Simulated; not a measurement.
Species: Cl$_{2}$, charge 0, singlet. Cl2 (molecular chlorine, SMILES ClCl).
B3LYP-D3(BJ)/def2-TZVP minimum from the program:
```xyz
2

Cl     0.0000     0.0000    -1.0068
Cl     0.0000     0.0000     1.0068
```

Quantity: enthalpy of formation at 298 K (by atomisation, with harmonic B3LYP-D3(BJ) thermal terms and the atoms' measured values of the G2/97 table; no spin-orbit terms), in kcal/mol. Radicals and triplets start from unrestricted determinants; spin-orbit coupling is neglected. CBS(X,Y): correlation extrapolated as X^-3, Hartree-Fock from the larger set (Q,5: extrapolated as (X+1)exp(-9√X)). A bracket is a step between two methods taken in the basis named. Functionals run without relativity, which enters their misses. Double hybrids freeze cores in their MP2 part. '+ core + X2C': CCSD(T) terms for core correlation (cc-pwCVTZ, 1s frozen past Ne) and scalar relativity (cc-pVTZ-DK).

Reference: 0.0 kcal/mol, 0.0 kJ/mol by definition, since Cl$_{2}$ gas is chlorine's standard state, so that the misses below are those of the atomisation energy (Active Thermochemical Tables 1.112 (ions: stationary electron), as tabulated in the package chemicals); atomic spin-orbit terms, which the calculations lack, would raise the computed values.

**Question.** What does PBE/def2-TZVPD give here, and how do the other levels compare?

**Answer.** PBE gives -7.7 kcal/mol, 7.7 kcal/mol below it. Errors of the others: r2SCAN/def2-TZVPD -1.5; B3LYP/def2-TZVPD 2.5; PBE0/def2-TZVPD -1.5; wB97M-V/def2-TZVPD -2.3; B2PLYP/def2-TZVPD 2.7; CCSD(T)/CBS(cc-pV(Q+d)Z,cc-pV(5+d)Z) + core + X2C -1.7; CCSD(T)/CBS(cc-pV(Q+d)Z,cc-pV(5+d)Z) + [CCSDT(Q) - CCSD(T)]/cc-pV(Q+d)Z + [CCSDTQ - CCSDT(Q)]/cc-pV(D+d)Z + core + X2C -1.8 kcal/mol. Nearer than PBE: r2SCAN/def2-TZVPD, B3LYP/def2-TZVPD, PBE0/def2-TZVPD, wB97M-V/def2-TZVPD, B2PLYP/def2-TZVPD, CCSD(T)/CBS(cc-pV(Q+d)Z,cc-pV(5+d)Z) + core + X2C, CCSD(T)/CBS(cc-pV(Q+d)Z,cc-pV(5+d)Z) + [CCSDT(Q) - CCSD(T)]/cc-pV(Q+d)Z + [CCSDTQ - CCSDT(Q)]/cc-pV(D+d)Z + core + X2C.
